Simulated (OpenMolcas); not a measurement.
**quartet [NH3]+: levels of theory compared**

Aim: a comparison of 3 runs (UHF/pcseg-0, UB3LYP/pcseg-0, UPBE/pcseg-0) of quartet [NH3]+. 

The calculation is run with OpenMolcas 26.06.

### 1 The structure to begin with

The species is [NH3]+ (4 atoms), meant as a quartet with charge +1. As SMILES of the parent species, `[NH3+]`. Geometry: relaxed at GFN2-xTB. That shape belongs to the parent species and isn't relaxed for this state.

Bond lengths: N1–H2 1.028 Å, N1–H3 1.028 Å, N1–H4 1.028 Å. Angles: H2–N1–H3 120.0°, H2–N1–H4 120.0°, H3–N1–H4 120.0°.

### 2 A single-point energy at UHF/pcseg-0 (run 1)

Input file mol.inp:

```
&GATEWAY
 BasLib = $CurrDir
 Coord
 4
 bohr
 N      0.00026456    -0.00154958    -0.00062361
 H      0.96508313    -0.45117211     1.62384166
 H     -1.88114677    -0.45262720    -0.16971630
 H      0.91579907     0.90532999    -1.45350175
 Basis = pcseg-0
 Group = NoSym

&SEWARD

&SCF
 UHF
 Charge = 1
 Spin = 4
 Thresholds = 1e-10 1e-07 1e-07 1e-05
 PrOrbitals = 1 1
```

The basis set pcseg-0 is read from a file made from the Basis Set Exchange's data (not shown).

On the command line:

```bash
$ export MOLCAS_MEM=1860
$ pymolcas mol.inp > mol.log
```

The program printed:

```text
--- Start Module: gateway ---
[...]
--- Stop Module: gateway /rc=_RC_ALL_IS_WELL_ ---
--- Start Module: seward ---
[...]
      Basis functions           15
--- Stop Module: seward /rc=_RC_ALL_IS_WELL_ ---
--- Start Module: scf ---
[...]
       Convergence after  43 Iterations
[...]
::    Total SCF energy                                -55.1738745790
[...]
      Total spin, S                                     1.5015793316
[...]
      Total electronic charge=    9.000000
      Total            charge=    1.000000
[...]
      Dipole Moment (debye):
      Origin of the operator (angstrom)=    0.0001   -0.0006   -0.0003
                   X= -1.3620E+00               Y= -1.3450E+00               Z=  2.1626E+00           Total=  2.8881E+00
      Center of Charge (angstrom)
[...]
--- Stop Module: scf /rc=_RC_ALL_IS_WELL_ ---
[...]
```

It took 2.3 s on 1 thread of Arm Neoverse V1, shared host; peak memory 0.37 GiB.

### 3 A single-point energy at UB3LYP/pcseg-0 (run 2)

Input file mol.inp:

```
* H3N Kohn-Sham DFT
&GATEWAY
BASLIB
$CurrDir
COORD
4
bohr
N      0.00026456    -0.00154958    -0.00062361
H      0.96508313    -0.45117211     1.62384166
H     -1.88114677    -0.45262720    -0.16971630
H      0.91579907     0.90532999    -1.45350175
BASIS
pcseg-0
GROUP
NoSym
&SEWARD
GRIDINPUT
Grid=UltraFine
End of Grid
&SCF
UHF
CHARGE
1
SPIN
4
KSDFT
B3LYP
THRESHOLDS
1e-10 1e-07 1e-07 1e-05
PRORBITALS
1 1
```

The basis set pcseg-0 is read from a file made from the Basis Set Exchange's data (not shown).

On the command line:

```bash
$ export MOLCAS_MEM=1860
$ pymolcas mol.inp > mol.log
```

The program printed:

```text
--- Start Module: gateway ---
[...]
--- Stop Module: gateway /rc=_RC_ALL_IS_WELL_ ---
--- Start Module: seward ---
[...]
      Basis functions           15
--- Stop Module: seward /rc=_RC_ALL_IS_WELL_ ---
--- Start Module: scf ---
[...]
       Convergence after  45 Iterations
[...]
::    Total KS-DFT energy                             -55.4818379899
[...]
      Total spin, S                                     1.5003337303
[...]
      Total electronic charge=    9.000000
      Total            charge=    1.000000
[...]
      Dipole Moment (debye):
      Origin of the operator (angstrom)=    0.0001   -0.0006   -0.0003
                   X= -4.5496E-01               Y= -4.4804E-01               Z=  7.2108E-01           Total=  9.6316E-01
      Center of Charge (angstrom)
[...]
--- Stop Module: scf /rc=_RC_ALL_IS_WELL_ ---
[...]
```

It took 16 s on 1 thread of Arm Neoverse V1, shared host; peak memory 0.37 GiB.

### 4 The energy at UPBE/pcseg-0 (run 3)

Input file mol.input:

```
* H3N Kohn-Sham DFT

&gateway
  baslib=$CurrDir
  coord
  4
  bohr
  N      0.00026456    -0.00154958    -0.00062361
  H      0.96508313    -0.45117211     1.62384166
  H     -1.88114677    -0.45262720    -0.16971630
  H      0.91579907     0.90532999    -1.45350175
  basis=pcseg-0
  group=NoSym

&seward
  gridinput
  Grid=UltraFine
  End of Grid

&scf
  uhf
  charge=1
  spin=4
  ksdft=PBE
  thresholds=1e-10 1e-07 1e-07 1e-05
  prorbitals=1 1
```

The basis set pcseg-0 is read from a file made from the Basis Set Exchange's data (not shown).

On the command line:

```bash
$ export MOLCAS_MEM=1860
$ pymolcas mol.input > mol.log
```

The program printed:

```text
--- Start Module: gateway ---
[...]
--- Stop Module: gateway /rc=_RC_ALL_IS_WELL_ ---
--- Start Module: seward ---
[...]
      Basis functions           15
--- Stop Module: seward /rc=_RC_ALL_IS_WELL_ ---
--- Start Module: scf ---
[...]
       Convergence after  31 Iterations
[...]
::    Total KS-DFT energy                             -55.4137308342
[...]
      Total spin, S                                     1.5002622474
[...]
      Total electronic charge=    9.000000
      Total            charge=    1.000000
[...]
      Dipole Moment (debye):
      Origin of the operator (angstrom)=    0.0001   -0.0006   -0.0003
                   X= -4.0481E-01               Y= -3.9865E-01               Z=  6.4181E-01           Total=  8.5715E-01
      Center of Charge (angstrom)
[...]
--- Stop Module: scf /rc=_RC_ALL_IS_WELL_ ---
[...]
```

Wall time 9.9 s (1 thread of Arm Neoverse V1, shared host); peak memory 0.37 GiB.

### 5 All runs side by side

```csv
run,level,integration grid,energy (Eh),HOMO energy (eV),⟨S²⟩,wall time
1,UHF/pcseg-0,–,-55.173875,-12.81,3.756,2.3 s
2,UB3LYP/pcseg-0,UltraFine,-55.481838,-10.21,3.751,16 s
3,UPBE/pcseg-0,UltraFine,-55.413731,-9.54,3.751,9.9 s
```

### 6 Summary of results

| quantity | value |
| --- | --- |
| run 3: total energy | -55.41373 Eh |
| run 3: HOMO energy (highest over α and β) | -9.54 eV |
| run 3: ⟨S²⟩ | 3.751 |

What this shows: Totals of different functionals can't be ranked against each other. All runs together took 28 s, the longest 16 s.
